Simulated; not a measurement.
A nudged elastic band was laid between two geometries of ClH + H5NSi (9 atoms, charge 0, multiplicity 1).

Method: RKS revPBE-D4/def2-SVP.

```json
{
 "movable images": "5",
 "climbing image": "yes",
 "spring": "5.0 eV/Å²",
 "optimiser": "quadratic models (default)",
 "start path": "through a guess of the saddle point",
 "force threshold": "0.05 eV/Å",
 "iteration limit": "60",
 "end points": "relaxed"
}
```

First end point:

```xyz
9
Properties=species:S:1:pos:R:3
Si -0.122 0.238 0.087
N 0.091 -0.114 1.827
H -0.774 -0.285 2.355
H 0.657 0.566 2.351
H 1.252 0.356 -0.496
H -0.885 1.512 -0.177
H -0.881 -0.918 -0.491
Cl 1.650 -2.737 1.560
H 0.968 -1.588 1.796
```

Last end point:

```xyz
9
Properties=species:S:1:pos:R:3
Si 0.449 -0.161 -0.300
N -0.203 -0.421 2.322
H -1.118 -0.093 2.661
H 0.507 0.057 2.894
H 0.829 -0.026 -1.759
H 0.289 1.239 0.211
H -0.796 -0.995 -0.279
Cl 2.137 -1.153 0.487
H -0.137 -1.416 2.575
```

Q: What changes between the two ends?

A: Bonds broken: Si1–N2, Cl8–H9. Bonds formed: Si1–Cl8, N2–H9. ClH + H5NSi becomes ClH3Si + H3N.

Q: What energy profile does the band end with?

A: The forces met the threshold. The highest image is number 2 of 0 to 6, 30.1 kJ/mol above the first end and 60.9 kJ/mol above the last; the last end lies 30.8 kJ/mol below the first. A vibrational analysis at the climbing image gives one clearly imaginary mode, 150i cm⁻¹: a first-order saddle point. The orbitals stay closed-shell, which can raise the energy where a bond breaks towards radicals; this wasn't checked here.

| image | path coordinate (Å) | energy (kJ/mol) | Si1–N2 (Å) | Cl8–H9 (Å) | Si1–Cl8 (Å) |
| --- | --- | --- | --- | --- | --- |
| 0 | 0.00 | 0.0 | 1.79 | 1.36 | 3.76 |
| 1 | 0.65 | 9.8 | 1.82 | 1.42 | 3.20 |
| 2 | 1.30 | 30.1 | 1.91 | 1.85 | 2.73 |
| 3 | 2.04 | 23.4 | 2.04 | 2.28 | 2.34 |
| 4 | 2.78 | 8.8 | 2.19 | 2.49 | 2.22 |
| 5 | 3.52 | -20.0 | 2.41 | 2.74 | 2.14 |
| 6 | 4.26 | -30.8 | 2.71 | 3.10 | 2.11 |

Q: What is the geometry of the highest image?

A: 
```xyz
9
Properties=species:S:1:pos:R:3:forces:R:3
Si 0.069 -0.082 0.080 -0.01 0.01 -0.02
N 0.115 -0.179 1.991 0.02 0.01 0.02
H -0.812 -0.198 2.441 0.00 0.00 0.00
H 0.674 0.572 2.422 -0.02 0.02 0.00
H 1.396 0.277 -0.495 0.00 -0.01 -0.01
H -0.734 1.214 0.023 0.01 -0.01 0.00
H -0.835 -1.105 -0.519 0.00 0.01 0.00
Cl 1.431 -2.321 0.837 0.00 0.01 0.00
H 0.654 -1.148 2.033 0.00 -0.03 -0.01
```

Q: What are the harmonic wavenumbers there?

A: 150i, 150, 296, 376, 498, 524, 582, 799, 816, 880, 961, 995, 1146, 1464, 1494, 2053, 2211, 2254, 2293, 3388, 3485 cm⁻¹.

Run time: 120 s on 1 thread of Arm Neoverse V2, with other jobs on the host, peak memory 0.11 GiB.
